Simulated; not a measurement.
Input (BLYP/def2-TZVPD):

Input:
```yaml
crystal:
  periodic: [false, false, false]
  atoms:
    - {symbol: O, position_ang: [0.89541029, -0.76995511, -0.01968689]}
    - {symbol: C, position_ang: [-0.45895806, -0.20397243, 0.20135540]}
    - {symbol: O, position_ang: [-0.57728033, 1.03717373, -0.06337258]}
    - {symbol: H, position_ang: [1.37621960, 0.03121290, -0.27699242]}
    - {symbol: H, position_ang: [-1.16751096, -0.94512725, -0.26666413]}
basis:
  gaussian:
    orbitals: def2-TZVPD
hamiltonian:
  xc: {name: BLYP}
total_charge: -1
magnetization: {spin_polarized: true, initial_magnetization: 1}
output: {forces: true}
```

End of the output:

```
integrals: 0.03 GiB planned
644 factors; their error is unknown
mean field: 0.43 GiB planned
mean field evaluation 1: about -5163.1597 eV, gradient 1.5e1 eV
mean field evaluation 2: about -5154.9754 eV, gradient 4.2e1 eV
mean field evaluation 4: about -5164.0504 eV, gradient 5.0e0 eV
mean field evaluation 8: about -5164.1521 eV, gradient 9.5e-2 eV
mean field evaluation 16: about -5164.1377 eV, gradient 6.4e-5 eV
mean field evaluation 32: about -5164.0081 eV, gradient 1.4e0 eV
mean field -5164.13769883 eV, -189.7785600538 hartree, gradient 6.4e-5 eV, S^2 0.752593; 5 other end points of the search recorded, 0 dependent functions left out
the calculation of the forces begins
reference -5164.13796464 eV, -189.7785698219 hartree; 13, 12 occupied and 122, 123 virtual orbitals, 644 factors
Total energy: -5164.13796464 eV, -189.7785698219 hartree
Atom 0 at     0.895410    -0.769955    -0.019687 Å, force    -0.318077    -0.604166     0.315029 eV/Å
Atom 1 at    -0.458958    -0.203972     0.201355 Å, force     0.139556    -0.094261    -0.483778 eV/Å
Atom 2 at    -0.577280     1.037174    -0.063373 Å, force    -0.228346     0.183116     0.162203 eV/Å
Atom 3 at     1.376220     0.031213    -0.276992 Å, force     0.480534     0.498985    -0.183771 eV/Å
Atom 4 at    -1.167511    -0.945127    -0.266664 Å, force    -0.073667     0.016326     0.190317 eV/Å
Dipole moment:     0.030871    -0.119434    -0.102450 e Å
```
